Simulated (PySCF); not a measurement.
Gas-phase reaction: 2 vinylsilane + 2 CH3OH → 2 CH3SiH2 + 2 OH + C4H8 (1-butene)

Computed with PySCF and rigid-rotor harmonic-oscillator thermochemistry at 1 bar. † marks an energy on the PBE0/def2-TZVP geometry and frequencies; other levels use their own. 6-31G* has spherical d functions here. Open shells (unrestricted): CH3SiH2 (multiplicity 2), OH (multiplicity 2); the rest are closed-shell singlets. Spin-orbit splitting is ignored; it lowers the true energy and changes the entropy of OH. CH3SiH2: computed as isolated molecules; such fragments, hydroxides, amides, oligomers or adducts are transient or little studied in the gas.

HF/6-31G* gives ΔH°(298 K) = 304 kJ.

What do PBE/def2-SVP, HF/def2-TZVP†, PBE/def2-TZVP† give?

PBE/def2-SVP: 575 kJ; HF/def2-TZVP†: 323 kJ; PBE/def2-TZVP†: 561 kJ. For scale, ΔH°(298 K) is 304 kJ at this level, 577 kJ at ωB97M-V/def2-TZVP†, and runs from 304 to 893 kJ over the 19 levels computed († marks an energy on the PBE0/def2-TZVP geometry).
